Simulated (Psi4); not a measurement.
# S2F2 (Difluorodisulfane): B3LYP/aug-cc-pVDZ (density fitting with cc-pvqz-jkfit, sweep point 5), part 2 of 2

Psi4 1.11. Earlier steps stand in the parts before.

## 3. The doublet cation

f2s2.inp reads:

```
memory 1600 MB

molecule m {
  1 2
  F     -1.783750    -0.199930    -0.621590
  S     -0.467670     0.764150    -0.632370
  S      1.044990    -0.276390    -0.184720
  F      1.206410    -0.287820     1.438680
  units angstrom
  symmetry c1
}

set globals {
  reference uks
  puream true
  scf_type df
  dft_radial_points 99
  dft_spherical_points 590
  df_basis_scf cc-pvqz-jkfit
  maxiter 100
}

energy_value, wavefunction = energy("b3lyp/aug-cc-pVDZ", return_wfn=True)
print_variables()
```

Launch:

```bash
psi4 -n 1 f2s2.inp f2s2.out
```

f2s2.out:

```text
Psi4 1.11 release

   => Loading Basis Set <=

    Name: AUG-CC-PVDZ
    Role: ORBITAL
    Keyword: BASIS

         ---------------------------------------------------------
                                   SCF
                              UKS Reference
                        1 Threads,   1525 MiB Core
         ---------------------------------------------------------

  ==> Geometry <==

    Molecular point group: c1
    Full point group: C1

    Geometry (in Angstrom), charge = 1, multiplicity = 2:

       Center              X                  Y                   Z               Mass
    ------------   -----------------  -----------------  -----------------  -----------------
         F           -1.857219769958    -0.262007372986    -0.517601813373    18.998403162730
         S           -0.541139769958     0.702072627014    -0.528381813373    31.972071174400
         S            0.971520230042    -0.338467372986    -0.080731813373    31.972071174400
         F            1.132940230042    -0.349897372986     1.542668186627    18.998403162730

  Running in c1 symmetry.

  Rotational constants: A =      0.37924  B =      0.09241  C =      0.08556 [cm^-1]
  Rotational constants: A =  11369.40702  B =   2770.44703  C =   2565.10315 [MHz]
  Nuclear repulsion =  230.128319113788450

  Charge       = 1
  Multiplicity = 2
  Electrons    = 49
  Nalpha       = 25
  Nbeta        = 24

  ==> Algorithm <==

  SCF Algorithm Type is DF.
  DIIS enabled.
  MOM disabled.
  Fractional occupation disabled.
  Guess Type is SAD.
  Energy threshold   = 1.00e-06
  Density threshold  = 1.00e-06
  Integral threshold = 1.00e-12

  ==> Primary Basis <==

  Basis Set: AUG-CC-PVDZ
    Blend: AUG-CC-PVDZ
    Number of shells: 40
    Number of basis functions: 100
    Number of Cartesian functions: 108
    Spherical Harmonics?: true
    Max angular momentum: 2

  ==> DFT Potential <==

   => LibXC <=

    Version 7.1.2

   => Composite Functional: B3LYP <=

    B3LYP Hyb-GGA Exchange-Correlation Functional

    Deriv               =              1
    GGA                 =           TRUE
    Meta                =          FALSE

    Exchange Hybrid     =           TRUE
    MP2 Hybrid          =          FALSE

   => Exchange Functionals <=

    0.0800   Slater exchange
    0.7200         Becke 88

   => Exact (HF) Exchange <=

    0.2000               HF

   => Correlation Functionals <=

    0.1900   Vosko, Wilk & Nusair (VWN5_RPA)
    0.8100   Lee, Yang & Parr

   => LibXC Density Thresholds  <==

    XC_HYB_GGA_XC_B3LYP:  1.00E-15

   => Molecular Quadrature <=

    Radial Scheme          =       TREUTLER
    Pruning Scheme         =           NONE
    Nuclear Scheme         =       TREUTLER

    Blocking Scheme        =         OCTREE
    BS radius alpha        =              1
    Pruning alpha          =              1
    Radial Points          =             99
    Spherical Points       =            590
    Total Points           =         227435
    Total Blocks           =           1743
    Max Points             =            256
    Max Functions          =            100
    Weights Tolerance      =       1.00E-15

   => Loading Basis Set <=

    Name: CC-PVQZ-JKFIT
    Role: JKFIT
    Keyword: DF_BASIS_SCF

  ==> Integral Setup <==

  DFHelper Memory: AOs need 0.042 GiB; user supplied 0.558 GiB.
  SCF_SUBTYPE=INCORE selected. In-core MEM_DF algorithm will be used.
  Using in-core AOs.

  ==> MemDFJK: Density-Fitted J/K Matrices <==

    J tasked:                   Yes
    K tasked:                   Yes
    wK tasked:                   No
    Memory [MiB]:               570
    Algorithm:                 Core
    Schwarz Cutoff:           1E-12
    Mask sparsity (%):       1.9800
    Fitting Condition:        1E-10

   => Auxiliary Basis Set <=

  Basis Set: CC-PVQZ-JKFIT
    Blend: CC-PVQZ-JKFIT
    Number of shells: 136
    Number of basis functions: 508
    Number of Cartesian functions: 666
    Spherical Harmonics?: true
    Max angular momentum: 5

  Cached 100.0% of DFT collocation blocks in 0.560 [GiB].

  Minimum eigenvalue in the overlap matrix is 9.1837706301E-04.
  Reciprocal condition number of the overlap matrix is 1.6208707022E-04.
    Using symmetric orthogonalization.

  ==> Pre-Iterations <==

  SCF Guess: Superposition of Atomic Densities via on-the-fly atomic UHF (no occupation information).

   -------------------------
    Irrep   Nso     Nmo
   -------------------------
     A        100     100
   -------------------------
    Total     100     100
   -------------------------

  ==> Iterations <==

                           Total Energy        Delta E     RMS |[F,P]|

   @DF-UKS iter SAD:  -996.06869588423910   -9.96069e+02   0.00000e+00
   @DF-UKS iter   1:  -995.62030492528959    4.48391e-01   4.31722e-03 DIIS/ADIIS
   @DF-UKS iter   2:  -995.25408673809636    3.66218e-01   1.09387e-02 DIIS/ADIIS
   @DF-UKS iter   3:  -995.69117164668023   -4.37085e-01   5.16824e-04 DIIS/ADIIS
   @DF-UKS iter   4:  -995.69240635355482   -1.23471e-03   2.22571e-04 DIIS/ADIIS
   @DF-UKS iter   5:  -995.69270485760114   -2.98504e-04   3.07879e-05 DIIS
   @DF-UKS iter   6:  -995.69271750972644   -1.26521e-05   1.08559e-05 DIIS
   @DF-UKS iter   7:  -995.69271952925760   -2.01953e-06   3.30862e-06 DIIS
   @DF-UKS iter   8:  -995.69271962303515   -9.37775e-08   3.93555e-06 DIIS
   @DF-UKS iter   9:  -995.69271971227556   -8.92404e-08   1.21751e-06 DIIS
   @DF-UKS iter  10:  -995.69271973469631   -2.24207e-08   4.07908e-07 DIIS
  Energy and wave function converged.

  ==> Post-Iterations <==

   Electrons on quadrature grid:
      Nalpha   =   25.0000007531 ; deviation = 7.531e-07
      Nbeta    =   24.0000008256 ; deviation = 8.256e-07
      Ntotal   =   49.0000015787 ; deviation = 1.579e-06

   @Spin Contamination Metric:   1.277252887E-02
   @S^2 Expected:                7.500000000E-01
   @S^2 Observed:                7.627725289E-01
   @S   Expected:                5.000000000E-01
   @S   Observed:                5.000000000E-01

    Orbital Energies [Eh]
    ---------------------

    Alpha Occupied:

       1A    -89.307629     2A    -89.307611     3A    -25.011647
       4A    -25.011637     5A     -8.358113     6A     -8.358022
       7A     -6.323310     8A     -6.322926     9A     -6.317557
      10A     -6.317381    11A     -6.315393    12A     -6.315128
      13A     -1.502109    14A     -1.497021    15A     -1.160269
      16A     -0.959608    17A     -0.829041    18A     -0.771864
      19A     -0.762119    20A     -0.736614    21A     -0.731530
      22A     -0.707268    23A     -0.633193    24A     -0.593631
      25A     -0.585843

    Alpha Virtual:

      26A     -0.341186    27A     -0.325804    28A     -0.274349
      29A     -0.168574    30A     -0.117729    31A     -0.116830
      32A     -0.105042    33A     -0.098392    34A     -0.071583
      35A     -0.060779    36A     -0.057976    37A     -0.055797
      38A     -0.021429    39A     -0.016089    40A      0.009808
      41A      0.013848    42A      0.056641    43A      0.059390
      44A      0.078569    45A      0.080309    46A      0.084179
      47A      0.109377    48A      0.131806    49A      0.158909
      50A      0.164787    51A      0.205603    52A      0.247550
      53A      0.249089    54A      0.262055    55A      0.380081
      56A      0.395071    57A      0.451645    58A      0.452185
      59A      0.519159    60A      0.528390    61A      0.575116
      62A      0.599142    63A      0.603120    64A      0.621365
      65A      0.625250    66A      0.635325    67A      0.661924
      68A      0.715002    69A      0.718283    70A      0.743454
      71A      0.875799    72A      0.905699    73A      0.918238
      74A      0.968528    75A      1.000198    76A      1.057920
      77A      1.093756    78A      1.119601    79A      1.120819
      80A      1.173365    81A      1.177995    82A      1.208960
      83A      1.209005    84A      1.223233    85A      1.361556
      86A      1.412799    87A      1.636596    88A      1.674437
      89A      2.383139    90A      2.422365    91A      4.142221
      92A      4.146269    93A      4.176873    94A      4.179868
      95A      4.235066    96A      4.240798    97A      4.267323
      98A      4.311105    99A      4.320068   100A      4.324553

    Beta Occupied:

       1A    -89.305204     2A    -89.305186     3A    -25.007163
       4A    -25.007153     5A     -8.355591     6A     -8.355504
       7A     -6.321560     8A     -6.321276     9A     -6.315372
      10A     -6.314835    11A     -6.308588    12A     -6.308572
      13A     -1.491659    14A     -1.486615    15A     -1.143133
      16A     -0.942334    17A     -0.816322    18A     -0.760221
      19A     -0.750010    20A     -0.717884    21A     -0.713055
      22A     -0.699020    23A     -0.625604    24A     -0.564554

    Beta Virtual:

      25A     -0.497672    26A     -0.319993    27A     -0.319464
      28A     -0.261771    29A     -0.165393    30A     -0.116268
      31A     -0.114064    32A     -0.102969    33A     -0.095118
      34A     -0.066841    35A     -0.058896    36A     -0.053636
      37A     -0.052281    38A     -0.010502    39A     -0.008736
      40A      0.012930    41A      0.014952    42A      0.059328
      43A      0.063951    44A      0.080545    45A      0.083164
      46A      0.089460    47A      0.115105    48A      0.139127
      49A      0.161447    50A      0.166346    51A      0.211511
      52A      0.253321    53A      0.255974    54A      0.266818
      55A      0.388484    56A      0.406095    57A      0.456294
      58A      0.459589    59A      0.522830    60A      0.530616
      61A      0.583657    62A      0.605843    63A      0.611944
      64A      0.631804    65A      0.633892    66A      0.648432
      67A      0.671471    68A      0.724536    69A      0.726070
      70A      0.751975    71A      0.883191    72A      0.908097
      73A      0.920708    74A      0.971621    75A      1.002550
      76A      1.064436    77A      1.099629    78A      1.123103
      79A      1.123453    80A      1.179307    81A      1.185196
      82A      1.212853    83A      1.215984    84A      1.231955
      85A      1.364174    86A      1.418914    87A      1.640759
      88A      1.679008    89A      2.389440    90A      2.428552
      91A      4.150240    92A      4.154568    93A      4.186359
      94A      4.187394    95A      4.244369    96A      4.251074
      97A      4.273788    98A      4.316630    99A      4.328241
     100A      4.332922

    Final Occupation by Irrep:
              A
    DOCC [    24 ]
    SOCC [     1 ]
    NA   [    25 ]
    NB   [    24 ]

  @DF-UKS Final Energy:  -995.69271973469631

   => Energetics <=

    Nuclear Repulsion Energy =            230.1283191137884501
    One-Electron Energy =               -1821.6238238640739837
    Two-Electron Energy =                 653.8069308180378130
    DFT Exchange-Correlation Energy =     -58.0041458024485195
    Empirical Dispersion Energy =           0.0000000000000000
    VV10 Nonlocal Energy =                  0.0000000000000000
    Total Energy =                       -995.6927197346963112

  UHF NO Occupations:
  HONO-2 :   23  A 1.9996146
  HONO-1 :   24  A 1.9947328
  HONO-0 :   25  A 1.0000000
  LUNO+0 :   26  A 0.0052672
  LUNO+1 :   27  A 0.0003854
  LUNO+2 :   28  A 0.0002352
  LUNO+3 :   29  A 0.0002297

Computation Completed

Properties will be evaluated at   0.000000,   0.000000,   0.000000 [a0]

Properties computed using the SCF density matrix

 Multipole Moments:

 ------------------------------------------------------------------------------------
     Multipole            Electronic (a.u.)      Nuclear  (a.u.)        Total (a.u.)
 ------------------------------------------------------------------------------------

 L = 1.  Multiply by 2.5417464519 to convert [e a0] to [Debye]
 Dipole X            :         -0.2707736            0.6946095            0.4238359
 Dipole Y            :         -0.2289242            0.5868381            0.3579139
 Dipole Z            :          0.3833591           -0.9830746           -0.5997155
 Magnitude           :                                                    0.8169442

 ------------------------------------------------------------------------------------

	total time  =         15 seconds =       0.25 minutes

  Variable Map:
  ----------------------------------------------------------------------------
  "CURRENT ENERGY"              =>    -995.692719734696
  "CURRENT REFERENCE ENERGY"    =>    -995.692719734696
  "DD SOLVATION ENERGY"         =>       0.000000000000
  "DFT FUNCTIONAL TOTAL ENERGY" =>    -995.692719734696
  "DFT TOTAL ENERGY"            =>    -995.692719734696
  "DFT VV10 ENERGY"             =>       0.000000000000
  "DFT XC ENERGY"               =>     -58.004145802449
  "GRID ELECTRONS ALPHA"        =>      25.000000753099
  "GRID ELECTRONS BETA"         =>      24.000000825574
  "GRID ELECTRONS TOTAL"        =>      49.000001578673
  "NUCLEAR REPULSION ENERGY"    =>     230.128319113788
  "ONE-ELECTRON ENERGY"         =>   -1821.623823864074
  "PCM POLARIZATION ENERGY"     =>       0.000000000000
  "PE ENERGY"                   =>       0.000000000000
  "SCF ITERATION ENERGY"        =>    -995.692719734696
  "SCF ITERATIONS"              =>      10.000000000000
  "SCF TOTAL ENERGY"            =>    -995.692719734696
  "TWO-ELECTRON ENERGY"         =>     653.806930818038
  "XC GRID RADIAL POINTS"       =>      99.000000000000
  "XC GRID SPHERICAL POINTS"    =>     590.000000000000
  "XC GRID TOTAL POINTS"        =>  227435.000000000000

  Array Variable Map:
  ----------------------------------------------------------------------------
  "CURRENT DIPOLE"              =>       0.423835873793 ... -0.599715481282 1 by 3
  "SCF DIPOLE"                  =>       0.423835873793 ... -0.599715481282 1 by 3
  "SCF TOTAL ENERGIES"          =>    -996.068695884239 ... -995.692719734696 1 by 11

    Psi4 run time: 0:00:15.28
```

Wall time 18 s (1 thread of Intel Xeon at 2.70GHz, shared host); peak memory 0.85 GiB.

## 4. Results

The summary covers parts 1 to 2.

Level: B3LYP/aug-cc-pVDZ (density fitting with cc-pvqz-jkfit, sweep point 5).

| quantity | value |
| --- | --- |
| singlet S2F2: total energy | -996.09367 Eh |
| singlet S2F2: dipole moment | 1.44 D |
| singlet S2F2: HOMO energy | -8.31 eV |
| singlet S2F2: LUMO energy | -1.99 eV |
| singlet S2F2: HOMO–LUMO gap | 6.31 eV |
| doublet cation: total energy | -995.69272 Eh |
| doublet cation: HOMO energy (highest over α and β) | -15.36 eV |
| doublet cation: LUMO energy (lowest over α and β) | -13.54 eV |
| doublet cation: ⟨S²⟩ | 0.763 |
| vertical ionisation energy (to the doublet cation) | 10.910 eV |

**Reading.** The vertical ionisation energy comes to 10.91 eV (252 kcal/mol). The negative HOMO energy of the first species, 8.31 eV, lies 2.61 eV below that difference.
